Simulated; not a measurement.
in.yaml

```yaml
crystal:
  periodic: [false, false, false]
  atoms:
    - {symbol: Ga, position_ang: [0.000000, 0.059000, 1.689129]}
    - {symbol: Ge, position_ang: [0.000000, -0.179971, -1.064042]}
    - {symbol: O, position_ang: [0.000000, 0.478168, -2.555792]}
    - {symbol: H, position_ang: [0.000000, 1.298760, 0.408782]}
basis:
  gaussian: {orbitals: aug-cc-pVDZ}
total_charge: 1
magnetization: {spin_polarized: false, initial_magnetization: 1}
hamiltonian: {xc: pbe}
correlation: {method: sc_nevpt2, electrons: outside_noble_gas, active_space: {window: {electrons: 3, orbitals: 3}}}
```

```sh
$ dft run in.yaml --threads 1 --pin off --events-out ev --progress --plain --max-ram 2393MiB
```

(1) One thing in this input was set wrong on purpose, beside settings that are merely unusual. What is the gravest fault, and what does the program do?

## Answers

(1) Active space on a functional. How the run ends: refused.
```
Error: invalid value for `correlation.active_space`: it starts from restricted Hartree–Fock orbitals; set hamiltonian.xc: hf without magnetization.spin_polarized
```

Timing: the calculation behind this (4 atoms in its input) lasted 0.03 s of wall time on one thread of Arm Neoverse N1. The host was shared, so the time is rough. The program was a development build.
